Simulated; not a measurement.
## Nudged elastic band run: CH₈OSi

The input (input.yaml):

```yaml
crystal:
  periodic: [false, false, false]
  atoms:
    - { symbol: Si, position_ang: [0.375071, -0.255638, 0.195155] }
    - { symbol: C, position_ang: [0.532711, -0.040309, 2.05997] }
    - { symbol: H, position_ang: [0.842754, -0.966209, 2.536036] }
    - { symbol: H, position_ang: [1.268468, 0.720404, 2.304788] }
    - { symbol: H, position_ang: [-0.41948, 0.258419, 2.484898] }
    - { symbol: H, position_ang: [1.670382, -0.651336, -0.401437] }
    - { symbol: H, position_ang: [-0.054452, 1.001185, -0.456592] }
    - { symbol: H, position_ang: [-0.611263, -1.306364, -0.141935] }
    - { symbol: O, position_ang: [-2.98499, 0.602468, 1.172735] }
    - { symbol: H, position_ang: [-2.963741, 1.219869, 0.453353] }
    - { symbol: H, position_ang: [-3.219958, -0.230493, 0.785329] }
basis:
  gaussian: { orbitals: "6-31G*" }
hamiltonian:
  xc: hf
neb:
  order_check: false
  images: 5
  f_tol: 0.05
  max_iterations: 60
  final_atoms:
    - { symbol: Si, position_ang: [-0.62886828, 0.07652275, -1.46972039] }
    - { symbol: C, position_ang: [-0.03545322, -0.09171536, 3.61571256] }
    - { symbol: H, position_ang: [-0.85498103, 0.07899425, 4.30540571] }
    - { symbol: H, position_ang: [0.20949686, -1.14783596, 3.6029325] }
    - { symbol: H, position_ang: [0.83064722, 0.47340149, 3.94100362] }
    - { symbol: H, position_ang: [0.69422877, 0.70819693, -1.56211175] }
    - { symbol: H, position_ang: [-1.42767498, 0.41252318, -2.66717214] }
    - { symbol: H, position_ang: [-0.48061079, -1.39251623, -1.42545541] }
    - { symbol: O, position_ang: [-1.33844104, 0.65130925, -0.09588383] }
    - { symbol: H, position_ang: [-2.20961109, 0.35554275, 0.12660022] }
    - { symbol: H, position_ang: [-0.32323042, 0.22757295, 2.62098891] }
  initial_path:
    images:
      - { positions_ang: [[0.375071, -0.255638, 0.195155], [0.532711, -0.040309, 2.05997], [0.842754, -0.966209, 2.536036], [1.268468, 0.720404, 2.304788], [-0.41948, 0.258419, 2.484898], [1.670382, -0.651336, -0.401437], [-0.054452, 1.001185, -0.456592], [-0.611263, -1.306364, -0.141935], [-2.98499, 0.602468, 1.172735], [-2.963741, 1.219869, 0.453353], [-3.219958, -0.230493, 0.785329]] }
      - { positions_ang: [[0.22818681, -0.18807812, 0.12091422], [0.3794497, -0.02474904, 2.1024177], [0.25654177, -0.72427804, 2.56639594], [1.1207919, 0.23575976, 2.38033539], [-0.15346259, 0.51320008, 2.49404203], [1.53907412, -0.48007403, -0.46647479], [-0.27681211, 1.05384749, -0.47317462], [-0.68793507, -1.27742639, -0.23966779], [-2.60707493, 0.53512157, 1.01438945], [-2.82834619, 0.7679672, 0.37369636], [-2.53491142, -0.05929448, 1.1194261]] }
      - { positions_ang: [[0.08130262, -0.12051824, 0.04667345], [0.22618841, -0.00918907, 2.14486541], [-0.32967045, -0.48234708, 2.59675589], [0.9731158, -0.24888449, 2.45588279], [0.11255482, 0.76798116, 2.50318607], [1.40776625, -0.30881206, -0.53151258], [-0.49917223, 1.10650998, -0.48975725], [-0.76460713, -1.24848878, -0.33740059], [-2.22915986, 0.46777514, 0.85604389], [-2.69295137, 0.3160654, 0.29403973], [-1.84986485, 0.11190405, 1.4535232]] }
      - { positions_ang: [[-0.06558157, -0.05295836, -0.02756733], [0.07292711, 0.00637089, 2.18731311], [-0.91588268, -0.24041612, 2.62711583], [0.82543971, -0.73352873, 2.53143018], [0.37857222, 1.02276223, 2.5123301], [1.27645837, -0.13755009, -0.59655038], [-0.72153234, 1.15917247, -0.50633987], [-0.8412792, -1.21955118, -0.43513338], [-1.85124478, 0.40042871, 0.69769834], [-2.55755656, -0.1358364, 0.21438309], [-1.16481827, 0.28310257, 1.7876203]] }
      - { positions_ang: [[-0.25334381, -0.00979799, -0.50828502], [0.03680033, -0.02632453, 2.66344626], [-0.89558213, -0.133946, 3.18654579], [0.62012543, -0.87163114, 2.88859762], [0.52926389, 0.83964198, 2.98855461], [1.08238184, 0.14436559, -0.91840417], [-0.95691322, 0.91028937, -1.22661729], [-0.7210564, -1.27720619, -0.76524072], [-1.6803102, 0.48405556, 0.43317095], [-2.44157473, 0.02795665, 0.18512214], [-0.88428899, 0.2645927, 2.06540984]] }
      - { positions_ang: [[-0.44110604, 0.03336238, -0.9890027], [0.00067355, -0.05901995, 3.13957941], [-0.87528158, -0.02747587, 3.74597575], [0.41481114, -1.00973355, 3.24576506], [0.67995555, 0.65652174, 3.46477911], [0.8883053, 0.42628126, -1.24025796], [-1.1922941, 0.66140628, -1.94689472], [-0.60083359, -1.33486121, -1.09534806], [-1.50937562, 0.56768241, 0.16864356], [-2.32559291, 0.1917497, 0.15586118], [-0.60375971, 0.24608282, 2.34319937]] }
      - { positions_ang: [[-0.62886828, 0.07652275, -1.46972039], [-0.03545322, -0.09171536, 3.61571256], [-0.85498103, 0.07899425, 4.30540571], [0.20949686, -1.14783596, 3.6029325], [0.83064722, 0.47340149, 3.94100362], [0.69422877, 0.70819693, -1.56211175], [-1.42767498, 0.41252318, -2.66717214], [-0.48061079, -1.39251623, -1.42545541], [-1.33844104, 0.65130925, -0.09588383], [-2.20961109, 0.35554275, 0.12660022], [-0.32323042, 0.22757295, 2.62098891]] }
```

Command:

```bash
$ dft run input.yaml --threads 1 --pin off --max-ram 2048MiB --backend cpu --events-out ev --progress --plain --runs-dir out
```

Output, in part (warnings, iteration lines, the closing report on the highest movable image, with atoms numbered from 0):

```
NEB end point (image 0): max|allowed force component| = 2.336e-2 eV/Å (the criterion of neb.relax_end_points is 1.000e-2)
NEB end point (image 6): max|allowed force component| = 2.467e-2 eV/Å (the criterion of neb.relax_end_points is 1.000e-2)
NEB iter   1: max|band force component| = 7.340e1 eV/Å  barrier→ = 16.9379 eV  barrier← = 18.0128 eV  Δτ_max = 0.1981 Å  (219 SCF iters)
NEB iter   2: max|band force component| = 1.921e1 eV/Å  barrier→ = 3.9525 eV  barrier← = 5.0274 eV  Δτ_max = 0.1996 Å  (153 SCF iters)
NEB iter   3: max|band force component| = 7.656e0 eV/Å  barrier→ = 3.1025 eV  barrier← = 4.1774 eV  Δτ_max = 0.2000 Å  (143 SCF iters)
NEB iter   4: max|band force component| = 3.339e0 eV/Å  barrier→ = 2.5404 eV  barrier← = 3.6153 eV  Δτ_max = 0.1993 Å  (145 SCF iters)
NEB iter   5: max|band force component| = 1.891e0 eV/Å  barrier→ = 2.1321 eV  barrier← = 3.2070 eV  Δτ_max = 0.2000 Å  (141 SCF iters)
NEB iter   6: max|band force component| = 8.721e-1 eV/Å  barrier→ = 1.8567 eV  barrier← = 2.9316 eV  Δτ_max = 0.2000 Å  (142 SCF iters)
NEB iter   7: max|band force component| = 1.124e0 eV/Å  barrier→ = 1.5324 eV  barrier← = 2.6073 eV  Δτ_max = 0.1006 Å  (143 SCF iters)
NEB iter   8: max|band force component| = 2.124e0 eV/Å  barrier→ = 1.3637 eV  barrier← = 2.4386 eV  Δτ_max = 0.0502 Å  (148 SCF iters)
NEB iter   9: max|band force component| = 1.087e0 eV/Å  barrier→ = 1.2439 eV  barrier← = 2.3188 eV  Δτ_max = 0.1027 Å  (148 SCF iters)
NEB iter  10: max|band force component| = 5.817e-1 eV/Å  barrier→ = 0.9848 eV  barrier← = 2.0597 eV  Δτ_max = 0.2000 Å  (147 SCF iters)
NEB iter  11: max|band force component| = 5.878e-1 eV/Å  barrier→ = 0.7477 eV  barrier← = 1.8226 eV  Δτ_max = 0.1003 Å  (144 SCF iters)
NEB iter  12: max|band force component| = 5.120e-1 eV/Å  barrier→ = 0.6767 eV  barrier← = 1.7516 eV  CI = image 3  Δτ_max = 0.1024 Å  (146 SCF iters)
NEB iter  13: max|band force component| = 1.038e0 eV/Å  barrier→ = 0.6992 eV  barrier← = 1.7741 eV  CI = image 3  Δτ_max = 0.0503 Å  (146 SCF iters)
NEB iter  14: max|band force component| = 1.029e0 eV/Å  barrier→ = 0.7304 eV  barrier← = 1.8053 eV  CI = image 3  Δτ_max = 0.1001 Å  (148 SCF iters)
NEB iter  15: max|band force component| = 1.459e0 eV/Å  barrier→ = 0.8050 eV  barrier← = 1.8799 eV  CI = image 3  Δτ_max = 0.2000 Å  (146 SCF iters)
NEB iter  16: max|band force component| = 1.794e0 eV/Å  barrier→ = 0.8882 eV  barrier← = 1.9631 eV  CI = image 3  Δτ_max = 0.1975 Å  (145 SCF iters)
NEB iter  17: max|band force component| = 2.304e0 eV/Å  barrier→ = 1.1254 eV  barrier← = 2.2003 eV  CI = image 3  Δτ_max = 0.2000 Å  (146 SCF iters)
NEB iter  18: max|band force component| = 2.611e0 eV/Å  barrier→ = 1.6160 eV  barrier← = 2.6909 eV  CI = image 3  Δτ_max = 0.1890 Å  (145 SCF iters)
NEB iter  19: max|band force component| = 2.683e0 eV/Å  barrier→ = 2.4430 eV  barrier← = 3.5179 eV  CI = image 3  Δτ_max = 0.1992 Å  (145 SCF iters)
NEB iter  20: max|band force component| = 2.098e0 eV/Å  barrier→ = 2.9245 eV  barrier← = 3.9994 eV  CI = image 3  Δτ_max = 0.1994 Å  (146 SCF iters)
NEB iter  21: max|band force component| = 1.068e0 eV/Å  barrier→ = 3.1921 eV  barrier← = 4.2670 eV  CI = image 3  Δτ_max = 0.1548 Å  (138 SCF iters)
NEB iter  22: max|band force component| = 4.175e-1 eV/Å  barrier→ = 3.1875 eV  barrier← = 4.2624 eV  CI = image 3  Δτ_max = 0.0988 Å  (145 SCF iters)
NEB iter  23: max|band force component| = 6.050e-1 eV/Å  barrier→ = 3.1590 eV  barrier← = 4.2339 eV  CI = image 3  Δτ_max = 0.0495 Å  (148 SCF iters)
NEB iter  24: max|band force component| = 3.733e-1 eV/Å  barrier→ = 3.1377 eV  barrier← = 4.2126 eV  CI = image 3  Δτ_max = 0.0962 Å  (149 SCF iters)
NEB iter  25: max|band force component| = 2.051e-1 eV/Å  barrier→ = 3.1024 eV  barrier← = 4.1773 eV  CI = image 3  Δτ_max = 0.0952 Å  (145 SCF iters)
NEB iter  26: max|band force component| = 1.038e-1 eV/Å  barrier→ = 3.0943 eV  barrier← = 4.1692 eV  CI = image 3  Δτ_max = 0.0920 Å  (146 SCF iters)
NEB iter  27: max|band force component| = 9.826e-2 eV/Å  barrier→ = 3.0926 eV  barrier← = 4.1675 eV  CI = image 3  Δτ_max = 0.0460 Å  (148 SCF iters)
NEB iter  28: max|band force component| = 7.753e-2 eV/Å  barrier→ = 3.0912 eV  barrier← = 4.1661 eV  CI = image 3  Δτ_max = 0.0460 Å  (150 SCF iters)
NEB iter  29: max|band force component| = 6.517e-2 eV/Å  barrier→ = 3.0907 eV  barrier← = 4.1656 eV  CI = image 3  Δτ_max = 0.0460 Å  (143 SCF iters)
NEB iter  30: max|band force component| = 4.781e-2 eV/Å  barrier→ = 3.0904 eV  barrier← = 4.1653 eV  CI = image 3  Δτ_max = 0.0053 Å  (266 SCF iters)
NEB iter  31: max|band force component| = 4.827e-2 eV/Å  barrier→ = 3.0904 eV  barrier← = 4.1653 eV  CI = image 3  Δτ_max = 0.0000 Å  (59 SCF iters)
Total energy: -11052.53856622 eV, -406.1733006288 hartree
Atom 0 at    -0.299407     0.246772    -0.041033 Å, force     0.001695    -0.011288    -0.007236 eV/Å
Atom 1 at    -0.057935     0.060564     2.228634 Å, force    -0.007121     0.006076     0.007532 eV/Å
Atom 2 at     0.316333     1.057568     2.432144 Å, force    -0.000894    -0.004204    -0.002033 eV/Å
Atom 3 at    -0.645998    -0.229533     3.103841 Å, force     0.006634    -0.005232     0.003643 eV/Å
Atom 4 at     0.778066    -0.627705     2.177965 Å, force    -0.001135    -0.004505     0.002641 eV/Å
Atom 5 at     1.110741     0.675813     0.115779 Å, force    -0.003526     0.004389    -0.000249 eV/Å
Atom 6 at    -0.811791     1.315886    -0.918638 Å, force    -0.001073     0.000123    -0.005500 eV/Å
Atom 7 at    -0.190916    -1.077373    -0.684116 Å, force     0.001084     0.004423    -0.000949 eV/Å
Atom 8 at    -2.034578    -0.065265     0.646248 Å, force    -0.007822    -0.002741    -0.006258 eV/Å
Atom 9 at    -2.451946    -0.878634     0.379522 Å, force    -0.003672    -0.000407    -0.009200 eV/Å
Atom 10 at    -1.277067    -0.126096     1.551953 Å, force     0.015831     0.013366     0.017610 eV/Å
Dipole moment:    -0.194990    -0.335341     0.069201 e Å
```

The forces met the threshold. The band force fell under the threshold earlier too, but the program's further tests of the path sent the band on. Neighbouring images differ by up to 4.1 eV, so the band resolves the path poorly. A vibrational analysis at the climbing image gives 2 clearly imaginary modes (1937i, 170i cm⁻¹): a point of higher order. A lower path may pass nearby, or the ends, which weren't checked, may share the extra mode. The orbitals stay closed-shell, which can raise the energy where a bond breaks towards radicals; this wasn't checked here.

Final band (atoms are numbered from 1 in the order of the input):

```
image  path coordinate (Å)  energy (kJ/mol)  Si1–C2 (Å)  O9–H11 (Å)  Si1–O9 (Å)
    0                 0.00              0.0        1.88        0.95        3.60
    1                 2.86              0.2        1.88        0.95        3.62
    2                 5.72              9.1        1.90        0.95        3.33
    3                 8.59            298.2        2.29        1.18        1.89
    4                10.98            -97.1        3.81        2.61        1.65
    5                13.37           -103.1        4.53        2.95        1.65
    6                15.76           -103.7        5.12        2.93        1.65
```

Time of the run: 96 s on 1 thread of Intel(R) Xeon(R) 6975P-C (Granite Rapids), on a shared host, peak memory 0.13 GiB.
